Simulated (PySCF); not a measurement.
**NEVPT2(2,2)/6-31G run of AlH3 (SMILES [AlH3])**

Aim: the energy change on altering one bond length of AlH3 at NEVPT2(2,2)/6-31G, from 2 runs. The job is set up through a Python script.

The calculation is run with PySCF 2.14.0.

### Step 1. The system as given

The species is AlH3 (4 atoms), meant as a singlet with charge 0. SMILES: `[AlH3]`. The shape is that of a PBE0-D4/def2-TZVP optimisation.

Bond lengths: Al1–H2 1.586 Å, Al1–H3 1.586 Å, Al1–H4 1.586 Å. Angles: H2–Al1–H3 120.0°, H2–Al1–H4 120.0°, H3–Al1–H4 120.0°.

### Step 2. The energy at NEVPT2(2,2)/6-31G

Contents of start.xyz:

```xyz
4

Al     0.013700    -0.014800    -0.005100
H      0.633200     0.670900     1.283600
H     -1.340800    -0.832000     0.105100
H      0.749400     0.115700    -1.403900
```

Contents of input.py:

```python
# [AlH3]
import numpy
from pyscf import gto, scf, mp, mcscf, mrpt

system = gto.Mole()
system.atom = 'start.xyz'
system.max_memory = 1860
system.verbose = 3
system.basis = '6-31g'
system.charge = 0
system.build()

mf = system.RHF()
mf.conv_tol = 1e-10
mf.kernel()
if not mf.converged:
    mf = mf.newton().run(mf.mo_coeff, mf.mo_occ)

pt = mp.MP2(scf.addons.convert_to_uhf(mf)).run()
noons, natorbs = mcscf.addons.make_natural_orbitals(pt)
print('natural occupations', numpy.round(noons[:40], 4))
cas = mcscf.CASSCF(mf, 2, 2)
cas.fix_spin_(ss=0.0)
cas.natorb = True
cas.kernel(natorbs)
e_pt2 = mrpt.NEVPT(cas).kernel()
e_tot = cas.e_tot + e_pt2
print('Final energy', e_tot)
```

Run with:

```bash
OMP_NUM_THREADS=1 python input.py
```

The log of the run:

```text
converged SCF energy = -243.587911349469
E(UMP2) = -243.632914226106  E_corr = -0.0450028766365878
E(SCS-UMP2) = -243.639660261639  E_corr = -0.0517489121702008
natural occupations [2.0000e+00 1.9999e+00 1.9998e+00 1.9998e+00 1.9997e+00 1.9872e+00
 1.9841e+00 1.9841e+00 1.5000e-02 8.9000e-03 8.9000e-03 3.1000e-03
 2.8000e-03 2.8000e-03 2.3000e-03 6.0000e-04 6.0000e-04 3.0000e-04
 1.0000e-04]
CASSCF energy = -243.602672851307
CASCI E = -243.602672851307  E(CI) = -1.45812102571654  S^2 = 0.0000000
Sr    (-1)',   E = -0.00000000050652
Si    (+1)',   E = -0.00000000001154
Sijrs (0)  ,   E = -0.02532720893408
Sijr  (+1) ,   E = -0.00233922564505
Srsi  (-1) ,   E = -0.00315714706152
Srs   (-2) ,   E = -0.00169804890282
Sij   (+2) ,   E = -0.00017655284276
Sir   (0)' ,   E = -0.00076709468134
Nevpt2 Energy = -0.033465278585632
Final energy -243.63613812989243
```

Run time: 0.99 s. Hardware: 1 thread of Arm Neoverse V1, shared host; peak memory 0.12 GiB.

### Step 3. The distorted shape at the same level

Contents of job.py:

```python
import numpy
from pyscf import gto, scf, mp, mcscf, mrpt

mol = gto.M(
    atom=[
    ('Al', (-0.296059, -0.357660, -0.649469)),
    ('H', (0.633200, 0.670900, 1.283600)),
    ('H', (-1.650559, -1.174860, -0.539269)),
    ('H', (0.439641, -0.227160, -2.048269)),
],
    charge=0,
    basis='6-31g',
    spin=0,
    max_memory=1860,
    verbose=3,
)

myscf = mol.RHF()
myscf.conv_tol = 1e-10
myscf.kernel()
if not myscf.converged:
    myscf = myscf.newton().run(myscf.mo_coeff, myscf.mo_occ)

pt = mp.MP2(scf.addons.convert_to_uhf(myscf)).run()
noons, natorbs = mcscf.addons.make_natural_orbitals(pt)
print('natural occupations', numpy.round(noons[:40], 4))
cas = mcscf.CASSCF(myscf, 2, 2)
cas.fix_spin_(ss=0.0)
cas.natorb = True
cas.kernel(natorbs)
e_pt2 = mrpt.NEVPT(cas).kernel()
e_final = cas.e_tot + e_pt2
print('E(%s) = %.9f' % ('NEVPT2', e_final))
```

Run with:

```bash
OMP_NUM_THREADS=1 python job.py
```

The log of the run:

```text
converged SCF energy = -243.521286527178
E(UMP2) = -243.572821790945  E_corr = -0.0515352637673194
E(SCS-UMP2) = -243.580790871023  E_corr = -0.0595043438453149
natural occupations [2.0000e+00 1.9999e+00 1.9998e+00 1.9998e+00 1.9997e+00 1.9855e+00
 1.9829e+00 1.9656e+00 3.3600e-02 1.1600e-02 9.1000e-03 3.4000e-03
 2.8000e-03 2.4000e-03 2.0000e-03 7.0000e-04 6.0000e-04 4.0000e-04
 1.0000e-04]
CASSCF energy = -243.551726588950
CASCI E = -243.551726588950  E(CI) = -1.16737474733361  S^2 = 0.0000000
Sr    (-1)',   E = -0.00000000010928
Si    (+1)',   E = -0.00000000006692
Sijrs (0)  ,   E = -0.02525608412470
Sijr  (+1) ,   E = -0.00314432948961
Srsi  (-1) ,   E = -0.00312847411492
Srs   (-2) ,   E = -0.00075636616518
Sij   (+2) ,   E = -0.00026744018780
Sir   (0)' ,   E = -0.00109525969474
Nevpt2 Energy = -0.033647953953159
E(NEVPT2) = -243.585374543
```

It took 0.85 s on 1 thread of Arm Neoverse V1, shared host; peak memory 0.12 GiB.

### Step 4. What came out


```
                                                          quantity          value
                                         first shape: total energy  -243.63614 Eh
                 first shape: dipole moment (Hartree–Fock density)         0.00 D
                  first shape: HOMO energy (Hartree–Fock orbitals)      -11.66 eV
                  first shape: LUMO energy (Hartree–Fock orbitals)        0.76 eV
                first shape: HOMO–LUMO gap (Hartree–Fock orbitals)       12.42 eV
                                     distorted shape: total energy  -243.58537 Eh
             distorted shape: dipole moment (Hartree–Fock density)         1.83 D
              distorted shape: HOMO energy (Hartree–Fock orbitals)       -9.55 eV
              distorted shape: LUMO energy (Hartree–Fock orbitals)        0.40 eV
            distorted shape: HOMO–LUMO gap (Hartree–Fock orbitals)        9.95 eV
energy change with the Al1–H2 bond stretched from 1.586 to 2.379 Å       1.381 eV
```

In words: With the Al1–H2 bond stretched from 1.586 to 2.379 Å the energy rises by 1.38 eV (133 kJ/mol). The first shape isn't relaxed at this level, so the change isn't measured from a minimum. Mulliken charges (first shape) of the mean-field density run from -0.27 on H2 to +0.82 on Al1. Mulliken charges (distorted shape) of the mean-field density run from -0.25 on H3 to +0.71 on Al1.
